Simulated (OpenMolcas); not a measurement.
# CH5OSi (SMILES [CH2][SiH2]O), step by step

Wanted: a series of 14 runs (ROHF/ANO-S-MB, CASSCF(3,3)/ANO-S-VDZ, CASPT2[IPEA 0](3,3)/ANO-S-VDZ, CASPT2(3,3)/ANO-S-VDZ, PC-NEVPT2(3,3)/ANO-S-VDZ, MC-PDFT[tLSDA](3,3)/ANO-S-VDZ, MRCI(3,3)/ANO-S-VDZ, MC-PDFT[tPBE](3,3)/ANO-S-VDZ, and more) of CH5OSi. 

Program for the calculation: OpenMolcas 26.06.

1 further run of the same task is left out (it didn't finish).

**1. The molecule**

CH5OSi: 8 atoms, total charge 0, spin state doublet. As SMILES, `[CH2][SiH2]O`. The shape is that of a PBE0-D4/def2-TZVP optimisation. This is one conformer, not always the lowest.

Bond lengths: C1–Si2 1.840 Å, Si2–O3 1.650 Å, C1–H4 1.086 Å, C1–H5 1.087 Å, Si2–H6 1.485 Å, Si2–H7 1.490 Å, O3–H8 0.958 Å. Angles: C1–Si2–O3 112.2°, C1–Si2–H6 111.4°, C1–Si2–H7 108.0°, O3–Si2–H6 104.2°, O3–Si2–H7 111.6°, Si2–C1–H4 122.8°, Si2–C1–H5 122.5°, Si2–O3–H8 117.1°, H6–Si2–H7 109.4°, H4–C1–H5 114.6°.

**2. A single-point energy at ROHF/ANO-S-MB (run 1)**

File input.xyz:

```xyz
8

C     -0.861500     0.517800    -0.791400
Si     0.654000    -0.005200     0.111100
O      0.302800    -0.724400     1.554400
H     -0.970800     0.416800    -1.867000
H     -1.703100     0.991500    -0.293300
H      1.495600     1.161100     0.480600
H      1.431000    -0.912300    -0.779800
H     -0.255800    -1.502300     1.529400
```

File step1.inp:

```
&GATEWAY
  COORD = input.xyz
  BASIS = ANO-S-MB
  GROUP = NoSym

&SEWARD

&SCF
  UHF
  SPIN = 2
  PRORBITALS = 1

&RASSCF
  FILEORB = $Project.UnaOrb
  SPIN = 2
  NACTEL = 1 0 0
  INACTIVE = 16
  RAS2 = 1
  OUTORBITALS = Canonical
  ORBLISTING = NoCore
```

Run with:

```console
$ export MOLCAS_MEM=1860
$ pymolcas step1.inp > step1.log
```

The log of the run:

```text
--- Start Module: gateway ---
[...]
--- Stop Module: gateway /rc=_RC_ALL_IS_WELL_ ---
[...]
      Basis functions           24
[...]
--- Start Module: scf ---
[...]
       Convergence after  12 Iterations
[...]
::    Total SCF energy                               -404.2705055133
[...]
      Total spin, S                                     0.5055375225
[...]
--- Stop Module: scf /rc=_RC_ALL_IS_WELL_ ---
[...]
--- Start Module: rasscf ---
[...]
      Number of active orbitals                  1
[...]
      Spin quantum number                      0.5
[...]
      Active orbitals                            1
[...]
      Number of CSFs                             1
[...]
      Number of root(s) required                 1
[...]
      Convergence after  6 iterations
[...]
      printout of CI-coefficients larger than  0.05 for root  1
      energy=    -404.267690
      conf/sym  1     Coeff  Weight
             1  u   1.00000 1.00000
      Natural orbitals and occupation numbers for root  1
      sym 1:   1.000000
      ************************************************************************************************************************
      *                                                    Final results                                                     *
[...]
::    RASSCF root number  1 Total energy:   -404.26768952
[...]
      Total electronic charge=   33.000000
      Total            charge=   -0.000000
[...]
      Dipole Moment (debye):
      Origin of the operator (angstrom)=    0.2098   -0.0879    0.2874
                   X= -9.0632E-01               Y= -8.4647E-01               Z= -1.0262E+00           Total=  1.6096E+00
      Quadrupole Moment (debye*angstrom):
[...]
--- Stop Module: rasscf /rc=_RC_ALL_IS_WELL_ ---
[...]
```

Wall time 8.1 s (1 thread of AMD EPYC 7R43 (Zen 3), shared host); peak memory 0.36 GiB.

**3. The vertical excitations at CASSCF(3,3)/ANO-S-VDZ (RICD fitting, 3 states averaged) (run 2)**

input.xyz is that of step 2.

File step2.inp:

```
>>> EXPORT MOLCAS_PRINT=2

&GATEWAY
  Coord=input.xyz
  Basis=ANO-S-MB
  Group=NoSym

&SEWARD

&RASSCF
  FileOrb=$CurrDir/step1.RasOrb
  Alter=1
  1 10 16
  Spin=2
  Nactel=3 0 0
  Inactive=15
  Ras2=3
  CIRoot=3 3 1
  OrbListing=Nothing
>>> COPY $Project.RunFile RUNFIL1
>>> COPY $Project.RasOrb INPORB

&GATEWAY
  Coord=input.xyz
  Basis=ANO-S-VDZ
  Group=NoSym
  RICD

&SEWARD
>>> COPY $Project.RunFile RUNFIL2

&EXPBAS

&RASSCF
  FileOrb=$Project.ExpOrb
  Spin=2
  Nactel=3 0 0
  Inactive=15
  Ras2=3
  CIRoot=3 3 1
  OrbListing=NoCore
```

Run with:

```console
$ export MOLCAS_MEM=1860
$ pymolcas step2.inp > step2.log
```

The log of the run:

```text
--- Start Module: gateway ---
[...]
--- Stop Module: gateway /rc=_RC_ALL_IS_WELL_ ---
[...]
      Basis functions           24
[...]
      Number of active orbitals                  3
[...]
      Spin quantum number                      0.5
[...]
      Active orbitals                            3
[...]
      Number of CSFs                             8
[...]
      Number of root(s) required                 3
[...]
      Convergence after 31 iterations
[...]
      Natural orbitals and occupation numbers for root  1
      sym 1:   1.989372   1.000001   0.010626
      Natural orbitals and occupation numbers for root  2
      sym 1:   1.008450   1.978473   0.013077
      Natural orbitals and occupation numbers for root  3
      sym 1:   1.982652   0.028699   0.988649
      ************************************************************************************************************************
      *                                                    Final results                                                     *
[...]
::    RASSCF root number  1 Total energy:   -404.27096446
::    RASSCF root number  2 Total energy:   -404.06599715
::    RASSCF root number  3 Total energy:   -403.90381810
[...]
      Basis functions           41
[...]
      Convergence after 26 iterations
[...]
      Natural orbitals and occupation numbers for root  1
      sym 1:   1.999777   1.000000   0.000223
      Natural orbitals and occupation numbers for root  2
      sym 1:   1.000310   1.998455   0.001234
      Natural orbitals and occupation numbers for root  3
      sym 1:   1.993690   0.006609   0.999702
[...]
::    RASSCF root number  1 Total energy:   -404.46108937
::    RASSCF root number  2 Total energy:   -404.27076835
::    RASSCF root number  3 Total energy:   -404.21089333
[...]
      Total electronic charge=   33.000000
      Total            charge=   -0.000000
[...]
```

It took 19 s on 1 thread of AMD EPYC 7R43 (Zen 3), shared host; peak memory 0.37 GiB.

The roots found:

```csv
excited state,energy (eV)
1,5.179
2,6.808
```

Runs 3 to 9 aren't shown in full; the table further down has their settings and results.

**4. The excited states at MC-PDFT[ftrevPBE](3,3)/ANO-S-VDZ (RICD fitting, hybrid share 0.25, 3 states averaged) (run 10)**

input.xyz is that of step 3.

File step10.input:

```
>>> EXPORT MOLCAS_PRINT=2

&GATEWAY
 Coord = input.xyz
 Basis = ANO-S-VDZ
 Group = NoSym
 RICD

&SEWARD

&RASSCF
 FileOrb = $CurrDir/step2.RasOrb
 Spin = 2
 Nactel = 3 0 0
 Inactive = 15
 Ras2 = 3
 CIRoot = 3 3 1
 OrbListing = NoCore

&MCPDFT
 KSDFT = FT:revPBE
 Lambda = 0.25
```

Run with:

```console
$ export MOLCAS_MEM=1860
$ pymolcas step10.input > step10.log
```

The log of the run:

```text
--- Start Module: gateway ---
[...]
      Basis functions           41
[...]
      Number of active orbitals                  3
[...]
      Spin quantum number                      0.5
[...]
      Active orbitals                            3
[...]
      Number of CSFs                             8
[...]
      Number of root(s) required                 3
[...]
      Convergence after  4 iterations
[...]
      printout of CI-coefficients larger than  0.05 for root  1
      energy=    -404.461089
      conf/sym  111     Coeff  Weight
             1  2u0   0.99986 0.99972
[...]
      Natural orbitals and occupation numbers for root  1
      sym 1:   1.999777   1.000000   0.000223
      Natural orbitals and occupation numbers for root  2
      sym 1:   1.000310   1.998455   0.001234
      Natural orbitals and occupation numbers for root  3
      sym 1:   1.993689   0.006609   0.999702
      ************************************************************************************************************************
      *                                                    Final results                                                     *
[...]
::    RASSCF root number  1 Total energy:   -404.46108897
::    RASSCF root number  2 Total energy:   -404.27076823
::    RASSCF root number  3 Total energy:   -404.21089385
[...]
      Total electronic charge=   33.000000
      Total            charge=   -0.000000
[...]
      Dipole Moment (debye):
      Origin of the operator (angstrom)=    0.2098   -0.0879    0.2874
                   X=  3.3189E-01               Y= -4.2870E-01               Z= -1.1262E+00           Total=  1.2499E+00
      Quadrupole Moment (debye*angstrom):
[...]
::    MCPDFT root number  1 Total energy:   -405.41780812
::    MCPDFT root number  2 Total energy:   -405.24143378
::    MCPDFT root number  3 Total energy:   -405.16423356
[...]
```

Run time: 10 s. Hardware: 1 thread of AMD EPYC 7R43 (Zen 3), shared host; peak memory 0.079 GiB.

The roots found:

```csv
excited state,energy (eV)
1,4.799
2,6.900
```

Runs 11 to 13 aren't shown in full; the table further down has their settings and results.

**5. Molecular dynamics at CASSCF(3,3)/ANO-S-VDZ (RICD fitting, root 3, 3 states averaged, time step au 10) (run 14)**

File step14.input:

```
* CH5OSi CASSCF

&GATEWAY
 Coord
 8
 angstrom
 C       -0.861500       0.517800      -0.791400
 Si       0.654000      -0.005200       0.111100
 O        0.302800      -0.724400       1.554400
 H       -0.970800       0.416800      -1.867000
 H       -1.703100       0.991500      -0.293300
 H        1.495600       1.161100       0.480600
 H        1.431000      -0.912300      -0.779800
 H       -0.255800      -1.502300       1.529400
 Basis
 ANO-S-VDZ
 Group
 NoSym
 RICD
>>> COPY $CurrDir/step2.RasOrb $Project.RasOrb
>>> EXPORT MOLCAS_MAXITER=10
>>> Do While

&SEWARD

&RASSCF
 FileOrb
 $Project.RasOrb
 Spin
 2
 Nactel
 3 0 0
 Inactive
 15
 Ras2
 3
 CIRoot
 3 3 1
 RlxRoot
 3
 OrbListing
 Nothing

&ALASKA

&DYNAMIX
 VelVer
 DT
 10
 Velo
 0
 Ther
 0
>>> EndDo
```

Run with:

```console
$ export MOLCAS_MEM=1860
$ pymolcas step14.input > step14.log
```

The log of the run:

```text
--- Start Module: gateway ---
[...]
--- Stop Module: gateway /rc=_RC_ALL_IS_WELL_ ---
[...]
      Basis functions           41
[...]
      Number of active orbitals                  3
[...]
      Spin quantum number                      0.5
[...]
      Active orbitals                            3
[...]
      Number of CSFs                             8
[...]
      Number of root(s) required                 3
[...]
      Convergence after  4 iterations
[...]
      printout of CI-coefficients larger than  0.05 for root  1
      energy=    -404.461089
      conf/sym  111     Coeff  Weight
             1  2u0   0.99986 0.99972
[...]
      Natural orbitals and occupation numbers for root  1
      sym 1:   1.999777   1.000000   0.000223
      Natural orbitals and occupation numbers for root  2
      sym 1:   1.000310   1.998455   0.001234
      Natural orbitals and occupation numbers for root  3
      sym 1:   1.993689   0.006609   0.999702
      ************************************************************************************************************************
      *                                                    Final results                                                     *
[...]
::    RASSCF root number  1 Total energy:   -404.46108897
::    RASSCF root number  2 Total energy:   -404.27076823
::    RASSCF root number  3 Total energy:   -404.21089385
[...]
      Total electronic charge=   33.000000
      Total            charge=   -0.000000
[...]
      Dipole Moment (debye):
      Origin of the operator (angstrom)=    0.2098   -0.0879    0.2874
                   X=  5.3282E-01               Y= -4.5523E-01               Z= -1.0345E+00           Total=  1.2496E+00
      Quadrupole Moment (debye*angstrom):
[...]
--- Start Module: alaska ---
--- Stop Module: alaska /rc=_RC_ALL_IS_WELL_ ---
[...]
--- Start Module: dynamix ---
[...]
```

Wall time 71 s (1 thread of AMD EPYC 7R43 (Zen 3), shared host); peak memory 0.079 GiB.

The path in brief:

```csv
step,potential energy change (eV)
0,0.0000
1,-0.0012
2,-0.0045
3,-0.0100
4,-0.0175
5,-0.0269
6,-0.0380
7,-0.0505
8,-0.0642
9,-0.0789
```

The roots found:

```csv
excited state,energy (eV)
1,5.179
2,6.808
```

**6. Overview of the runs**

```csv
run,level,task,integral approximation,energy (Eh),dipole moment (D) of the reference,wall time
1,ROHF/ANO-S-MB,energy,none,-404.267690,1.61,8.1 s
2,"CASSCF(3,3)/ANO-S-VDZ (RICD fitting, 3 states averaged)",excited,RICD,-404.461089,2.50,19 s
3,"CASPT2[IPEA 0](3,3)/ANO-S-VDZ (RICD fitting, casscf solver Home, ipea shift 0 Eh, pt2 variant XMS, real shift 0.1 Eh)",excited,RICD,-404.717898,2.50,8.4 s
4,"CASPT2(3,3)/ANO-S-VDZ (RICD fitting, ipea shift 0.25 Eh, pt2 variant MS, 3 states averaged)",excited,RICD,-404.712483,2.50,9 s
5,"PC-NEVPT2(3,3)/ANO-S-VDZ (RICD fitting, pt2 variant QD-PC-NEVPT2, 3 states averaged)",excited,RICD,-404.713039,2.50,7.8 s
6,"MC-PDFT[tLSDA](3,3)/ANO-S-VDZ (RICD fitting, hybrid share 0.25, 3 states averaged)",excited,RICD,-404.313571,–,9.3 s
7,"MRCI(3,3)/ANO-S-VDZ (2 states averaged)",excited,none,-404.710600,2.80,29 s
8,"CASSCF(3,3)/ANO-S-VDZ (RICD fitting)",optimise,RICD,-404.492417,2.26,1.8 min
9,"MC-PDFT[tPBE](3,3)/ANO-S-VDZ (RICD fitting)",gradient,RICD,-405.426609,2.74,17 s
10,"MC-PDFT[ftrevPBE](3,3)/ANO-S-VDZ (RICD fitting, hybrid share 0.25, 3 states averaged)",excited,RICD,-405.417808,2.50,10 s
11,"CASPT2[IPEA 0](3,3)/ANO-S-VDZ (RICD fitting, ipea shift 0 Eh, pt2 variant XMS, root 3, 3 states averaged)",gradient,RICD,-404.475210,–,13 s
12,"CASSCF(3,3)/ANO-S-VDZ (RICD fitting)",scan,RICD,-404.484400,–,46 s
13,"CASSCF(3,3)/ANO-S-VDZ (RICD fitting, 3 states averaged, root 1)",gradient,RICD,-404.461089,2.50,10 s
14,"CASSCF(3,3)/ANO-S-VDZ (RICD fitting, root 3, 3 states averaged, time step au 10)",md,RICD,-404.210894,–,71 s
```

**7. Results**

```
                                       quantity          value
run 14, CASSCF(3,3)/ANO-S-VDZ: energy of root 3  -404.21089 Eh
```

In words: In run 1 the basis is minimal, so the values are rough. All runs together took 6.1 min, the longest 1.8 min.
